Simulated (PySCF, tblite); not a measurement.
# C3H2ClNO: diradical character, part 2 of 4

tblite 0.8.0 and PySCF 2.14.0. Atoms count from 0. Earlier steps stand in the parts before.

## 7. Diradical character (C3H2ClNO (triplet)): M06-2X/def2-SVP, geometry of multiplicity 1

Job settings and geometry (Å):

```
{"job": {"kind": "bs", "xc": "M06-2X", "basis": "def2-SVP", "rks": true, "grid": 2}, "charge": 0, "high_spin_multiplicity": 3}
Cl     0.227896     2.635997     0.414001
C     -0.146517     0.985935     0.214924
C      0.752127    -0.050742    -0.162740
C     -0.060704    -1.140525    -0.168784
O     -1.301888    -0.788890     0.168534
N     -1.362421     0.547797     0.410904
H      1.812118     0.024750    -0.385234
H      0.097403    -2.195596    -0.385136
```

With the program's defaults for keys left out, this is: M06-2X/def2-SVP high-spin, broken-symmetry and restricted single points, gas phase.

The program printed:

```text
high-spin state, multiplicity 3
final grid: 78320 points
cycle   1  E = -705.0125240110  dE = -2.050e-02  |g| = 5.784e-02  |ddm| = 4.125e-01
cycle   2  E = -705.0136622472  dE = -1.138e-03  |g| = 5.061e-02  |ddm| = 1.233e-01
cycle   3  E = -705.0149629105  dE = -1.301e-03  |g| = 1.443e-02  |ddm| = 6.286e-02
cycle   4  E = -705.0151202837  dE = -1.574e-04  |g| = 8.156e-03  |ddm| = 2.327e-02
cycle   5  E = -705.0151943660  dE = -7.408e-05  |g| = 3.718e-03  |ddm| = 1.900e-02
cycle   6  E = -705.0152259895  dE = -3.162e-05  |g| = 2.362e-03  |ddm| = 9.806e-03
cycle   7  E = -705.0152551115  dE = -2.912e-05  |g| = 1.925e-03  |ddm| = 1.162e-02
cycle   8  E = -705.0152855689  dE = -3.046e-05  |g| = 1.799e-03  |ddm| = 1.299e-02
cycle   9  E = -705.0153582284  dE = -7.266e-05  |g| = 1.347e-03  |ddm| = 3.755e-02
cycle  10  E = -705.0154168918  dE = -5.866e-05  |g| = 9.060e-04  |ddm| = 4.983e-02
cycle  11  E = -705.0154298953  dE = -1.300e-05  |g| = 3.756e-04  |ddm| = 2.685e-02
cycle  12  E = -705.0154312321  dE = -1.337e-06  |g| = 1.975e-04  |ddm| = 7.622e-03
cycle  13  E = -705.0154313895  dE = -1.574e-07  |g| = 1.219e-04  |ddm| = 2.330e-03
cycle  14  E = -705.0154314428  dE = -5.329e-08  |g| = 4.413e-05  |ddm| = 1.820e-03
cycle  15  E = -705.0154314482  dE = -5.382e-09  |g| = 3.352e-05  |ddm| = 3.092e-04
converged SCF energy = -705.0154314482

broken-symmetry state, M_S = 0, start: spins of the second site flipped
final grid: 78320 points
cycle   1  E = -705.1390130059  dE = -1.294e-01  |g| = 1.081e-01  |ddm| = 7.073e-01
cycle   2  E = -705.1676887067  dE = -2.868e-02  |g| = 9.150e-02  |ddm| = 3.049e-01
cycle   3  E = -705.1762578937  dE = -8.569e-03  |g| = 5.386e-02  |ddm| = 1.197e-01
cycle   4  E = -705.1862099236  dE = -9.952e-03  |g| = 2.448e-02  |ddm| = 2.267e-01
cycle   5  E = -705.1875543218  dE = -1.344e-03  |g| = 1.628e-02  |ddm| = 6.718e-02
cycle   6  E = -705.1881884285  dE = -6.341e-04  |g| = 6.579e-03  |ddm| = 5.315e-02
cycle   7  E = -705.1883138153  dE = -1.254e-04  |g| = 3.738e-03  |ddm| = 3.077e-02
cycle   8  E = -705.1883242352  dE = -1.042e-05  |g| = 1.583e-03  |ddm| = 6.550e-03
cycle   9  E = -705.1883263282  dE = -2.093e-06  |g| = 3.708e-04  |ddm| = 3.140e-03
cycle  10  E = -705.1883264827  dE = -1.545e-07  |g| = 1.258e-04  |ddm| = 8.810e-04
cycle  11  E = -705.1883264995  dE = -1.686e-08  |g| = 5.749e-05  |ddm| = 2.932e-04
cycle  12  E = -705.1883265017  dE = -2.218e-09  |g| = 2.391e-05  |ddm| = 1.067e-04
converged SCF energy = -705.1883265017

<S^2> high spin = 2.0103, broken symmetry = 0.0000
E(HS) - E(BS) = 37946.08 cm-1
J_noodleman = -37946.08 cm-1
J_unprojected = -18973.04 cm-1
J_yamaguchi = -18875.93 cm-1

restricted closed-shell singlet
final grid: 78320 points
cycle   1  E = -705.1350924812  dE =  1.608e-02  |g| = 4.879e-01  |ddm| = 7.218e-01
cycle   2  E = -705.0707682331  dE =  6.432e-02  |g| = 7.397e-01  |ddm| = 1.044e+00
cycle   3  E = -705.1881459684  dE = -1.174e-01  |g| = 1.624e-02  |ddm| = 6.000e-01
cycle   4  E = -705.1882698419  dE = -1.239e-04  |g| = 1.328e-02  |ddm| = 3.495e-02
cycle   5  E = -705.1883188279  dE = -4.899e-05  |g| = 4.348e-03  |ddm| = 1.553e-02
cycle   6  E = -705.1883250854  dE = -6.257e-06  |g| = 2.257e-03  |ddm| = 6.845e-03
cycle   7  E = -705.1883263699  dE = -1.285e-06  |g| = 5.084e-04  |ddm| = 2.458e-03
cycle   8  E = -705.1883264917  dE = -1.218e-07  |g| = 1.772e-04  |ddm| = 1.054e-03
cycle   9  E = -705.1883265007  dE = -9.014e-09  |g| = 7.531e-05  |ddm| = 2.740e-04
converged SCF energy = -705.1883265007
```

Wall time 48 s (1 thread of Arm Neoverse N1, shared host); peak memory 0.49 GiB.

The broken-symmetry state collapsed to a closed shell, so its J has no meaning.

From this job:

| quantity | value |
| --- | --- |
| closed shell less high spin | -108.5 kcal/mol |

## 8. Diradical character (C3H2ClNO (triplet)): BHandHLYP/def2-SVP, geometry of multiplicity 1

Settings changed since step 7:

```diff
@@ -1,2 +1,2 @@
-{"job": {"kind": "bs", "xc": "M06-2X", "basis": "def2-SVP", "rks": true, "grid": 2}, "charge": 0, "high_spin_multiplicity": 3}
+{"job": {"kind": "bs", "xc": "BHandHLYP", "basis": "def2-SVP", "rks": true, "grid": 1}, "charge": 0, "high_spin_multiplicity": 3}
 Cl     0.227896     2.635997     0.414001
```

With the program's defaults for keys left out, this is: BHandHLYP/def2-SVP high-spin, broken-symmetry and restricted single points, gas phase.

The program printed:

```text
high-spin state, multiplicity 3
final grid: 37104 points
cycle   1  E = -704.9937957839  dE = -1.300e-02  |g| = 4.747e-02  |ddm| = 3.354e-01
cycle   2  E = -704.9946848245  dE = -8.890e-04  |g| = 3.652e-02  |ddm| = 9.958e-02
cycle   3  E = -704.9953964997  dE = -7.117e-04  |g| = 1.107e-02  |ddm| = 4.972e-02
cycle   4  E = -704.9954938293  dE = -9.733e-05  |g| = 6.039e-03  |ddm| = 1.664e-02
cycle   5  E = -704.9955600316  dE = -6.620e-05  |g| = 3.498e-03  |ddm| = 1.802e-02
cycle   6  E = -704.9956027060  dE = -4.267e-05  |g| = 2.908e-03  |ddm| = 1.146e-02
cycle   7  E = -704.9956422703  dE = -3.956e-05  |g| = 2.831e-03  |ddm| = 1.139e-02
cycle   8  E = -704.9956546614  dE = -1.239e-05  |g| = 2.852e-03  |ddm| = 3.462e-03
cycle   9  E = -704.9954625577  dE =  1.921e-04  |g| = 2.571e-03  |ddm| = 5.707e-02
cycle  10  E = -704.9951041611  dE =  3.584e-04  |g| = 2.209e-03  |ddm| = 1.414e-01
[... 15 cycles left out ...]
cycle  26  E = -704.9949772591  dE = -6.389e-05  |g| = 3.316e-03  |ddm| = 3.858e-02
cycle  27  E = -704.9949879880  dE = -1.073e-05  |g| = 3.344e-03  |ddm| = 6.351e-03
cycle  28  E = -704.9949086536  dE =  7.933e-05  |g| = 3.212e-03  |ddm| = 4.764e-02
cycle  29  E = -704.9948131909  dE =  9.546e-05  |g| = 3.324e-03  |ddm| = 5.535e-02
cycle  30  E = -704.9948489737  dE = -3.578e-05  |g| = 2.888e-03  |ddm| = 1.926e-02
cycle  31  E = -704.9949847884  dE = -1.358e-04  |g| = 2.462e-03  |ddm| = 8.014e-02
cycle  32  E = -704.9950851149  dE = -1.003e-04  |g| = 2.724e-03  |ddm| = 5.576e-02
cycle  33  E = -704.9948260251  dE =  2.591e-04  |g| = 2.749e-03  |ddm| = 1.493e-01
cycle  34  E = -704.9947925877  dE =  3.344e-05  |g| = 3.026e-03  |ddm| = 1.762e-02
cycle  35  E = -704.9947992872  dE = -6.700e-06  |g| = 3.127e-03  |ddm| = 3.983e-03
SCF not converged, last energy = -704.9947992872
restart with level shift 0.3
final grid: 37104 points
cycle   1  E = -704.9932981432  dE = -1.250e-02  |g| = 3.962e-02  |ddm| = 2.693e-01
cycle   2  E = -704.9947769051  dE = -1.479e-03  |g| = 1.737e-02  |ddm| = 7.477e-02
cycle   3  E = -704.9951984251  dE = -4.215e-04  |g| = 1.056e-02  |ddm| = 3.351e-02
cycle   4  E = -704.9953788654  dE = -1.804e-04  |g| = 5.362e-03  |ddm| = 2.024e-02
cycle   5  E = -704.9954461974  dE = -6.733e-05  |g| = 3.335e-03  |ddm| = 1.216e-02
cycle   6  E = -704.9954829947  dE = -3.680e-05  |g| = 2.436e-03  |ddm| = 9.452e-03
cycle   7  E = -704.9955062971  dE = -2.330e-05  |g| = 2.275e-03  |ddm| = 7.131e-03
cycle   8  E = -704.9955261096  dE = -1.981e-05  |g| = 2.265e-03  |ddm| = 6.245e-03
cycle   9  E = -704.9955376188  dE = -1.151e-05  |g| = 2.332e-03  |ddm| = 3.755e-03
cycle  10  E = -704.9955433851  dE = -5.766e-06  |g| = 2.440e-03  |ddm| = 1.953e-03
...
cycle  60  E = -704.9949279537  dE = -4.647e-06  |g| = 1.142e-03  |ddm| = 2.937e-03
cycle  61  E = -704.9949419601  dE = -1.401e-05  |g| = 1.148e-03  |ddm| = 8.585e-03
cycle  62  E = -704.9949477348  dE = -5.775e-06  |g| = 1.122e-03  |ddm| = 3.610e-03
cycle  63  E = -704.9949468526  dE =  8.823e-07  |g| = 1.247e-03  |ddm| = 1.118e-03
cycle  64  E = -704.9949430770  dE =  3.776e-06  |g| = 1.387e-03  |ddm| = 2.215e-03
cycle  65  E = -704.9949437311  dE = -6.540e-07  |g| = 1.296e-03  |ddm| = 3.931e-04
cycle  66  E = -704.9949443388  dE = -6.077e-07  |g| = 1.261e-03  |ddm| = 3.511e-04
cycle  67  E = -704.9949452332  dE = -8.944e-07  |g| = 1.250e-03  |ddm| = 5.134e-04
cycle  68  E = -704.9949471498  dE = -1.917e-06  |g| = 1.227e-03  |ddm| = 1.129e-03
cycle  69  E = -704.9949424374  dE =  4.712e-06  |g| = 1.406e-03  |ddm| = 2.668e-03
cycle  70  E = -704.9949492851  dE = -6.848e-06  |g| = 1.168e-03  |ddm| = 3.892e-03
SCF not converged, last energy = -704.9949492851

broken-symmetry state, M_S = 0, start: spins of the second site flipped
final grid: 37104 points
cycle   1  E = -705.1098920095  dE = -1.243e-01  |g| = 1.026e-01  |ddm| = 6.845e-01
cycle   2  E = -705.1327853880  dE = -2.289e-02  |g| = 8.402e-02  |ddm| = 2.739e-01
cycle   3  E = -705.1396260456  dE = -6.841e-03  |g| = 4.834e-02  |ddm| = 1.076e-01
cycle   4  E = -705.1471743356  dE = -7.548e-03  |g| = 2.426e-02  |ddm| = 1.817e-01
cycle   5  E = -705.1490070513  dE = -1.833e-03  |g| = 1.847e-02  |ddm| = 7.192e-02
cycle   6  E = -705.1505738355  dE = -1.567e-03  |g| = 1.105e-02  |ddm| = 8.443e-02
cycle   7  E = -705.1513549276  dE = -7.811e-04  |g| = 7.310e-03  |ddm| = 7.825e-02
cycle   8  E = -705.1515289230  dE = -1.740e-04  |g| = 2.877e-03  |ddm| = 3.661e-02
cycle   9  E = -705.1515637284  dE = -3.481e-05  |g| = 1.642e-03  |ddm| = 1.865e-02
cycle  10  E = -705.1515696807  dE = -5.952e-06  |g| = 6.202e-04  |ddm| = 7.351e-03
cycle  11  E = -705.1515708577  dE = -1.177e-06  |g| = 3.402e-04  |ddm| = 2.480e-03
cycle  12  E = -705.1515711689  dE = -3.112e-07  |g| = 2.246e-04  |ddm| = 1.099e-03
cycle  13  E = -705.1515712770  dE = -1.081e-07  |g| = 9.170e-05  |ddm| = 7.729e-04
cycle  14  E = -705.1515712898  dE = -1.276e-08  |g| = 4.994e-05  |ddm| = 2.693e-04
cycle  15  E = -705.1515712913  dE = -1.518e-09  |g| = 3.527e-05  |ddm| = 9.804e-05
converged SCF energy = -705.1515712913

<S^2> high spin = 2.0256, broken symmetry = 0.0000
E(HS) - E(BS) = 34374.56 cm-1
J_noodleman = -34374.56 cm-1
J_unprojected = -17187.28 cm-1
J_yamaguchi = -16970.43 cm-1

restricted closed-shell singlet
final grid: 37104 points
cycle   1  E = -705.1263252889  dE = -4.519e-03  |g| = 3.367e-01  |ddm| = 5.380e-01
cycle   2  E = -705.1030013414  dE =  2.332e-02  |g| = 4.806e-01  |ddm| = 6.712e-01
cycle   3  E = -705.1514377052  dE = -4.844e-02  |g| = 1.434e-02  |ddm| = 3.858e-01
cycle   4  E = -705.1515344355  dE = -9.673e-05  |g| = 1.028e-02  |ddm| = 2.835e-02
cycle   5  E = -705.1515676728  dE = -3.324e-05  |g| = 3.281e-03  |ddm| = 1.313e-02
cycle   6  E = -705.1515705476  dE = -2.875e-06  |g| = 1.387e-03  |ddm| = 4.246e-03
cycle   7  E = -705.1515712196  dE = -6.720e-07  |g| = 4.828e-04  |ddm| = 2.253e-03
cycle   8  E = -705.1515712887  dE = -6.905e-08  |g| = 1.053e-04  |ddm| = 6.170e-04
cycle   9  E = -705.1515712928  dE = -4.124e-09  |g| = 4.887e-05  |ddm| = 1.759e-04
converged SCF energy = -705.1515712928
```

Run time: 53 s. Hardware: 1 thread of Arm Neoverse N1, shared host; peak memory 0.49 GiB.

Diagnosis: the SCF of the high-spin state did not converge, so J is no result here.

## 9. Diradical character (C₃H₂ClNO (triplet)): M06-2X/6-31G*, grid 3, geometry of multiplicity 1

Settings changed since step 8:

```diff
@@ -1,2 +1,2 @@
-{"job": {"kind": "bs", "xc": "BHandHLYP", "basis": "def2-SVP", "rks": true, "grid": 1}, "charge": 0, "high_spin_multiplicity": 3}
+{"job": {"kind": "bs", "xc": "M06-2X", "basis": "6-31G*", "rks": true, "grid": 3, "x2c": false}, "charge": 0, "high_spin_multiplicity": 3}
 Cl     0.227896     2.635997     0.414001
```

With the program's defaults for keys left out, this is: M06-2X/6-31G* high-spin, broken-symmetry and restricted single points, gas phase.

The program printed:

```text
high-spin state, multiplicity 3
coarse grid: 37104 points
cycle   1  E = -705.2480826581  dE =  1.650e+00  |g| = 3.632e-01  |ddm| = 2.457e+00
cycle   2  E = -705.2447053307  dE =  3.377e-03  |g| = 4.092e-01  |ddm| = 6.479e-01
cycle   3  E = -705.3103237004  dE = -6.562e-02  |g| = 7.933e-02  |ddm| = 3.897e-01
cycle   4  E = -705.3130726476  dE = -2.749e-03  |g| = 3.934e-02  |ddm| = 1.207e-01
cycle   5  E = -705.3140446352  dE = -9.720e-04  |g| = 1.428e-02  |ddm| = 5.160e-02
cycle   6  E = -705.3142216213  dE = -1.770e-04  |g| = 5.259e-03  |ddm| = 2.199e-02
cycle   7  E = -705.3142757971  dE = -5.418e-05  |g| = 3.229e-03  |ddm| = 1.215e-02
cycle   8  E = -705.3143105287  dE = -3.473e-05  |g| = 2.116e-03  |ddm| = 1.108e-02
cycle   9  E = -705.3143309280  dE = -2.040e-05  |g| = 1.804e-03  |ddm| = 7.960e-03
cycle  10  E = -705.3143665729  dE = -3.564e-05  |g| = 1.492e-03  |ddm| = 1.609e-02
cycle  11  E = -705.3144259454  dE = -5.937e-05  |g| = 9.742e-04  |ddm| = 3.650e-02
cycle  12  E = -705.3144605650  dE = -3.462e-05  |g| = 6.640e-04  |ddm| = 4.264e-02
cycle  13  E = -705.3144633689  dE = -2.804e-06  |g| = 4.010e-04  |ddm| = 7.877e-03
final grid: 108840 points
cycle  14  E = -705.3161387385  dE = -5.573e-06  |g| = 1.253e-03  |ddm| = 7.665e-03
cycle  15  E = -705.3161390904  dE = -3.519e-07  |g| = 1.267e-03  |ddm| = 2.951e-03
cycle  16  E = -705.3161399545  dE = -8.641e-07  |g| = 3.686e-04  |ddm| = 1.775e-03
cycle  17  E = -705.3161401005  dE = -1.460e-07  |g| = 1.743e-04  |ddm| = 5.505e-04
cycle  18  E = -705.3161402627  dE = -1.622e-07  |g| = 1.409e-04  |ddm| = 1.001e-03
cycle  19  E = -705.3161404001  dE = -1.373e-07  |g| = 1.180e-04  |ddm| = 8.989e-04
cycle  20  E = -705.3161405824  dE = -1.823e-07  |g| = 9.165e-05  |ddm| = 1.423e-03
cycle  21  E = -705.3161407748  dE = -1.924e-07  |g| = 8.132e-05  |ddm| = 1.964e-03
cycle  22  E = -705.3161409159  dE = -1.412e-07  |g| = 4.285e-05  |ddm| = 2.309e-03
cycle  23  E = -705.3161409359  dE = -1.993e-08  |g| = 3.245e-05  |ddm| = 6.204e-04
cycle  24  E = -705.3161409480  dE = -1.213e-08  |g| = 9.183e-06  |ddm| = 7.716e-04
cycle  25  E = -705.3161409487  dE = -6.605e-10  |g| = 8.694e-06  |ddm| = 1.291e-04
converged SCF energy = -705.3161409487

broken-symmetry state, M_S = 0, start: spins of the second site flipped
final grid: 108840 points
cycle   1  E = -705.4402953593  dE = -1.298e-01  |g| = 1.096e-01  |ddm| = 6.977e-01
cycle   2  E = -705.4692287305  dE = -2.893e-02  |g| = 9.363e-02  |ddm| = 2.979e-01
cycle   3  E = -705.4779996598  dE = -8.771e-03  |g| = 5.412e-02  |ddm| = 1.164e-01
cycle   4  E = -705.4881169880  dE = -1.012e-02  |g| = 2.471e-02  |ddm| = 2.265e-01
cycle   5  E = -705.4894138428  dE = -1.297e-03  |g| = 1.632e-02  |ddm| = 6.486e-02
cycle   6  E = -705.4899988838  dE = -5.850e-04  |g| = 6.753e-03  |ddm| = 4.864e-02
cycle   7  E = -705.4901187725  dE = -1.199e-04  |g| = 4.105e-03  |ddm| = 2.909e-02
cycle   8  E = -705.4901309223  dE = -1.215e-05  |g| = 1.406e-03  |ddm| = 6.541e-03
cycle   9  E = -705.4901328332  dE = -1.911e-06  |g| = 3.580e-04  |ddm| = 2.951e-03
cycle  10  E = -705.4901329656  dE = -1.323e-07  |g| = 1.445e-04  |ddm| = 7.417e-04
cycle  11  E = -705.4901329834  dE = -1.778e-08  |g| = 7.454e-05  |ddm| = 2.669e-04
cycle  12  E = -705.4901329871  dE = -3.759e-09  |g| = 2.752e-05  |ddm| = 1.232e-04
converged SCF energy = -705.4901329871

<S^2> high spin = 2.0090, broken symmetry = 0.0000
E(HS) - E(BS) = 38186.84 cm-1
J_noodleman = -38186.84 cm-1
J_unprojected = -19093.42 cm-1
J_yamaguchi = -19008.30 cm-1

restricted closed-shell singlet
final grid: 108840 points
cycle   1  E = -705.4425830983  dE =  1.317e-02  |g| = 4.626e-01  |ddm| = 6.357e-01
cycle   2  E = -705.3841957693  dE =  5.839e-02  |g| = 7.048e-01  |ddm| = 8.827e-01
cycle   3  E = -705.4899662915  dE = -1.058e-01  |g| = 1.511e-02  |ddm| = 5.161e-01
cycle   4  E = -705.4900865944  dE = -1.203e-04  |g| = 1.180e-02  |ddm| = 3.156e-02
cycle   5  E = -705.4901268826  dE = -4.029e-05  |g| = 3.705e-03  |ddm| = 1.281e-02
cycle   6  E = -705.4901322937  dE = -5.411e-06  |g| = 1.424e-03  |ddm| = 5.957e-03
cycle   7  E = -705.4901328553  dE = -5.617e-07  |g| = 6.178e-04  |ddm| = 1.996e-03
cycle   8  E = -705.4901329783  dE = -1.229e-07  |g| = 1.738e-04  |ddm| = 8.392e-04
cycle   9  E = -705.4901329868  dE = -8.521e-09  |g| = 7.039e-05  |ddm| = 2.494e-04
converged SCF energy = -705.4901329868
```

It took 69 s on 1 thread of Arm Neoverse N1, shared host; peak memory 0.54 GiB.

The broken-symmetry state collapsed to a closed shell, so its J has no meaning.

Key values:

| quantity | value |
| --- | --- |
| closed shell less high spin | -109.2 kcal/mol |

(Continued in part 3 of 4.)
